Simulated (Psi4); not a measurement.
# CHClF2 (SMILES FC(F)Cl) at wB97M-V/6-311+G(d,p)

Aim: the vertical singlet–triplet gap of CHClF2 at wB97M-V/6-311+G**, from 2 runs. 

Program for the calculation: Psi4 1.11.

2 further runs of the same task are left out: 2 set aside as unsound or not needed.

## Step 1: The system as given

CHClF2 has 5 atoms, charge 0, and is taken as a singlet. SMILES: `FC(F)Cl`. The shape is that of a PBE0-D4/def2-TZVP optimisation.

Bond lengths: F1–C2 1.334 Å, C2–F3 1.334 Å, C2–Cl4 1.763 Å, C2–H5 1.090 Å. Angles: F1–C2–F3 108.3°, F1–C2–Cl4 109.7°, F3–C2–Cl4 109.7°, F1–C2–H5 110.0°, F3–C2–H5 110.0°, Cl4–C2–H5 109.0°.

## Step 2: A single-point energy at wB97M-V/6-311+G(d,p)

File chclf2.dat:

```
memory 1600 MB

molecule {
  0 1
  F
  C 1 R2
  F 2 R3 1 A3
  Cl 2 R4 3 A4 1 D4
  H 2 R5 3 A5 1 D5

  R2 = 1.334434
  R3 = 1.334319
  A3 = 108.25988
  R4 = 1.762875
  A4 = 109.74064
  D4 = -119.74614
  R5 = 1.090422
  A5 = 110.03349
  D5 = 120.27493
  symmetry c1
}

set {
  reference rks
  puream true
  e_convergence 1e-09
  d_convergence 1e-08
  scf_type pk
  dft_radial_points 99
  dft_spherical_points 590
}

energy_value, wavefunction = energy('wb97m-v/6-311+G**', return_wfn=True)
```

On the command line:

```
$ psi4 chclf2.dat chclf2.out -n 1
```

chclf2.out:

```text
[...]
  Running in c1 symmetry.
[...]
  Nuclear repulsion =  168.406760218240407
[...]
  Multiplicity = 1
[...]
  Nalpha       = 21
  Nbeta        = 21
[...]
    Number of basis functions: 102
[...]
   @RKS iter   1:  -698.52967221597146   -2.16557e-01   4.22992e-03 ADIIS/DIIS
[...]
   @RKS iter  12:  -698.59040368533533   -1.59162e-12   2.50870e-09 DIIS
[...]
    Orbital Energies [Eh]
    ---------------------
    Doubly Occupied:
       1A   -101.909758     2A    -24.953948     3A    -24.953907
       4A    -10.585925     5A     -9.675020     6A     -7.381434
       7A     -7.372040     8A     -7.371916     9A     -1.445121
      10A     -1.381010    11A     -1.012763    12A     -0.832686
      13A     -0.718309    14A     -0.707476    15A     -0.671897
      16A     -0.581082    17A     -0.564927    18A     -0.554849
      19A     -0.491501    20A     -0.445680    21A     -0.443183
[...]
  @RKS Final Energy:  -698.59040368533533
   => Energetics <=
    Nuclear Repulsion Energy =            168.4067602182404073
    One-Electron Energy =               -1300.0083999587641301
    Two-Electron Energy =                 474.1955291393450693
    DFT Exchange-Correlation Energy =     -41.3570240593420451
    Empirical Dispersion Energy =           0.0000000000000000
    VV10 Nonlocal Energy =                  0.1727309751853298
    Total Energy =                       -698.5904036853353318
[...]
 Multipole Moments:
 ------------------------------------------------------------------------------------
     Multipole            Electronic (a.u.)      Nuclear  (a.u.)        Total (a.u.)
 ------------------------------------------------------------------------------------
 L = 1.  Multiply by 2.5417464519 to convert [e a0] to [Debye]
 Dipole X            :          0.6315475           -1.0749168           -0.4433693
 Dipole Y            :         -0.6961439            1.0395051            0.3433612
 Dipole Z            :         -0.5031056            0.7516444            0.2485388
 Magnitude           :                                                    0.6133880
[...]
```

It took 72 s on 1 thread of Intel Xeon 6975P-C (Granite Rapids), shared host; peak memory 0.82 GiB.

## Step 3: The triplet, same level

File chclf2_ase.py:

```python
import numpy as np
from ase.calculators.psi4 import Psi4
from ase import Atoms

a = Atoms(['F', 'C', 'F', 'Cl', 'H'], positions=[
    [0.038900, -0.568100, 1.222300],
    [0.109400, 0.023600, 0.028300],
    [0.844200, -0.745900, -0.776900],
    [-1.511000, 0.208900, -0.640800],
    [0.568600, 1.007800, 0.125800],
])
calc = Psi4(atoms=a, method='wb97m-v', basis='6-311+G**', memory='1600MB', num_threads=1, charge=0, multiplicity=3, label='calc', reference='uks')
calc.psi4.set_options({'puream': True, 'e_convergence': 1e-09, 'd_convergence': 1e-08, 'scf_type': 'pk', 'dft_radial_points': 99, 'dft_spherical_points': 590, 'maxiter': 100})
a.calc = calc

print(f'energy: {a.get_potential_energy():.6f} eV')
```

On the command line:

```
$ python chclf2_ase.py
```

calc.dat:

```text
[...]
  Running in c1 symmetry.
[...]
  Nuclear repulsion =  168.406744960820134
[...]
  Multiplicity = 3
[...]
  Nalpha       = 22
  Nbeta        = 20
[...]
    Number of basis functions: 102
[...]
   @UKS iter   1:  -698.25256602299726    6.05486e-02   3.76647e-03 ADIIS/DIIS
[...]
   @UKS iter  19:  -698.31181856978230   -2.28511e-11   7.16779e-09 DIIS
[...]
   @S^2 Observed:                2.002943107E+00
[...]
    Orbital Energies [Eh]
    ---------------------
    Alpha Occupied:
       1A   -101.998272     2A    -24.934866     3A    -24.934832
       4A    -10.497740     5A     -9.757255     6A     -7.473119
       7A     -7.457286     8A     -7.450251     9A     -1.425401
      10A     -1.361971    11A     -1.072325    12A     -0.831600
      13A     -0.704307    14A     -0.688530    15A     -0.686961
      16A     -0.571560    17A     -0.571003    18A     -0.540639
      19A     -0.537419    20A     -0.498341    21A     -0.497030
      22A     -0.172772
    Alpha Virtual:
      23A      0.041459    24A      0.065772    25A      0.073518
[...]
  @UKS Final Energy:  -698.31181856978230
   => Energetics <=
    Nuclear Repulsion Energy =            168.4067449608201343
    One-Electron Energy =               -1299.2296448355036773
    Two-Electron Energy =                 473.7094956626537510
    DFT Exchange-Correlation Energy =     -41.3711126316387166
    Empirical Dispersion Energy =           0.0000000000000000
    VV10 Nonlocal Energy =                  0.1726982738862786
    Total Energy =                       -698.3118185697823037
[...]
 Multipole Moments:
 ------------------------------------------------------------------------------------
     Multipole            Electronic (a.u.)      Nuclear  (a.u.)        Total (a.u.)
 ------------------------------------------------------------------------------------
 L = 1.  Multiply by 2.5417464519 to convert [e a0] to [Debye]
 Dipole X            :         -0.4406066            0.3419783           -0.0986283
 Dipole Y            :         -1.1155820            1.6382840            0.5227020
 Dipole Z            :         -0.0784585           -0.0079884           -0.0864469
 Magnitude           :                                                    0.5389044
[...]
```

The script printed:

```text
energy: -19002.032460 eV
```

It took 2.2 min on 1 thread of Intel Xeon 6975P-C (Granite Rapids), shared host; peak memory 0.82 GiB.

## Step 4: Outcome

At wB97M-V/6-311+G**:

| quantity | value |
| --- | --- |
| singlet: total energy | -698.59040 Eh |
| singlet: dipole moment | 1.56 D |
| singlet: HOMO energy | -12.06 eV |
| singlet: LUMO energy | 1.04 eV |
| singlet: HOMO–LUMO gap | 13.10 eV |
| triplet: total energy | -698.31182 Eh |
| triplet: dipole moment | 1.37 D |
| triplet: HOMO energy (highest over α and β) | -4.70 eV |
| triplet: ⟨S²⟩ | 2.003 |
| vertical energy of the triplet above the singlet | 7.581 eV |

What this shows: At this shape the triplet lies 7.58 eV (731 kJ/mol) above the singlet.
